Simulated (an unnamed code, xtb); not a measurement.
Breaking the Si1–H2 bond in H3Si (SMILES [SiH3]) (multiplicity 2 held, fragments rigid). Energies count from the point at 1.483 Å.
Geometry at that point (charge 0, multiplicity 2):
```xyz
4

Si     0.000     0.000     0.080
H     -0.574     1.288    -0.378
H      1.406    -0.145    -0.368
H     -0.826    -1.143    -0.378
```

Unrestricted levels (U-) break spin symmetry where that is lower. Full CI gives the lowest state of the spin. Left out are points that failed, MP2 points that dive below the minimum, coupled-cluster points behind a jump of the amplitudes or a sharp parting from full CI or MRCI, small-basis points behind a change of solution, and semi-empirical points at long bonds. Curves can end on different states.

Frozen-core correlation.

Codes used: the unnamed code with Gaussian orbitals; xtb for the GFN methods. Each number belongs to the level named beside it. The GFN methods have no spin term and hold the electronic entropy of 300 K.

Energies in kJ/mol.

| R (Å) | GFN2-xTB | U-MP2/6-31G | U-SCS-MP2/6-31G | U-CCSD/6-31G | U-CCSD(T)/6-31G | FCI/6-31G |
|---|---|---|---|---|---|---|
| 1.186 | 147 | 139 | 140 | 143 | 143 | 143 |
| 1.335 | 18 | 31 | 32 | 33 | 33 | 34 |
| 1.483 | 0 | 0 | 0 | 0 | 0 | 0 |
| 1.631 | 19 | 10 | 10 | 8 | 7 | 7 |
| 1.779 | 49 | 42 | 41 | 35 | 35 | 35 |
| 2.002 | 101 | 107 | 104 | 92 | 91 | 90 |
| 2.224 | 153 | 191 | 193 | 150 | 148 | 147 |
| 2.595 | 223 | 268 | 273 | 232 | 227 | 223 |
| 2.966 | 267 | 284 | 288 | 278 | 275 | 270 |
| 3.411 | 295 | 292 | 295 | 296 | 296 | 294 |
| 4.004 | 309 | 294 | 298 | 298 | 299 | 298 |
| 4.745 | left out | 295 | 298 | 298 | 299 | 298 |

Doubts at one or more of the structures used: a spin-contaminated determinant (U-MP2/6-31G, U-SCS-MP2/6-31G, U-CCSD/6-31G, U-CCSD(T)/6-31G); T1 above 0.05 (U-CCSD/6-31G, U-CCSD(T)/6-31G).
